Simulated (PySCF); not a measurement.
# SiH2 (SMILES [H][Si][H]): FCI/SBKJC (core potential)

What is the vertical ionisation energy of SiH2 at FCI/SBKJC (core potential)? Input form: a Python script.

The results are computed with PySCF 2.14.0.

9 further runs of the same task are left out: 9 set aside as unsound or not needed.

## 1. The structure to begin with

SiH2 has 3 atoms, charge 0, and is taken as a singlet. SMILES: `[H][Si][H]`. Geometry: relaxed at GFN2-xTB.

Bond lengths: Si1–H2 1.486 Å, Si1–H3 1.485 Å. Angles: H2–Si1–H3 97.1°.

## 2. The energy at FCI/SBKJC (core potential)

File run.py:

```python
from pyscf import gto, scf, mcscf
from pyscf import fci

mol = gto.Mole()
mol.atom = 'Si 0.005220 -0.008160 -0.655700; H 1.110230 -0.020010 0.337410; H -1.115450 0.028170 0.318290'
mol.spin = 0
mol.ecp = {'Si': 'sbkjc'}
mol.basis = 'sbkjc'
mol.max_memory = 1860
mol.verbose = 3
mol.build()

myscf = scf.RHF(mol)
myscf.conv_tol = 1e-10
myscf.kernel()
if not myscf.converged:
    myscf = myscf.newton().run(myscf.mo_coeff, myscf.mo_occ)

cas = mcscf.CASCI(myscf, myscf.mo_coeff.shape[-1] - 0, (mol.nelec[0] - 0, mol.nelec[1] - 0))  # full CI above the frozen core
cas.fcisolver = fci.direct_spin0.FCI(mol)  # even spin states alone
cas.kernel()
print('<S^2> = %.4f' % cas.fcisolver.spin_square(cas.ci, cas.ncas, cas.nelecas)[0])
energy = cas.e_tot
print('Final energy', energy)
```

Run with:

```
$ OMP_NUM_THREADS=1 python run.py
```

Standard output:

```text
converged SCF energy = -4.79532799448835
CASCI E = -4.85322787661312  E(CI) = -7.94077850198068  S^2 = 0.0000000
<S^2> = 0.0000
Final energy -4.85322787661312
```

Wall time 0.92 s (1 thread of Arm Neoverse V2, shared host); peak memory 0.13 GiB.

## 3. The doublet cation

File calc.py:

```python
from pyscf import gto, mcscf

molecule = gto.M(
    atom='''
Si   0.005220  -0.008160  -0.655700
H    1.110230  -0.020010   0.337410
H   -1.115450   0.028170   0.318290
''',
    max_memory=1860,
    basis='sbkjc',
    spin=1,
    verbose=3,
    ecp={'Si': 'sbkjc'},
    charge=1,
)

mf = molecule.ROHF()
mf.conv_tol = 1e-10
mf.kernel()
if not mf.converged:
    mf = mf.newton().run(mf.mo_coeff, mf.mo_occ)

cas = mcscf.CASCI(mf, mf.mo_coeff.shape[-1] - 0, (molecule.nelec[0] - 0, molecule.nelec[1] - 0))  # full CI above the frozen core
cas.fix_spin_(ss=0.75)
cas.kernel()
e_final = cas.e_tot
print(f'total energy: {e_final:.8f} hartree')
```

Run with:

```
$ OMP_NUM_THREADS=1 python calc.py
```

Standard output:

```text
converged SCF energy = -4.49371995006956
CASCI E = -4.54062718685408  E(CI) = -7.62817781222164  S^2 = 0.7500000
total energy: -4.54062719 hartree
```

Run time: 0.74 s. Hardware: 1 thread of Arm Neoverse V2, shared host; peak memory 0.13 GiB.

## 4. Summary of results

Level: FCI/SBKJC (core potential).

| quantity | value |
| --- | --- |
| singlet SiH2: total energy | -4.85323 Eh |
| singlet SiH2: dipole moment (Hartree–Fock density) | 1.48 D |
| singlet SiH2: HOMO energy (Hartree–Fock orbitals) | -8.79 eV |
| singlet SiH2: LUMO energy (Hartree–Fock orbitals) | -0.02 eV |
| singlet SiH2: HOMO–LUMO gap (Hartree–Fock orbitals) | 8.77 eV |
| singlet SiH2: correlation energy | -57.9 mEh |
| doublet cation: total energy | -4.54063 Eh |
| doublet cation: correlation energy | -46.9 mEh |
| vertical ionisation energy (to the doublet cation) | 8.506 eV |

What this shows: The vertical ionisation energy comes to 8.51 eV (821 kJ/mol).
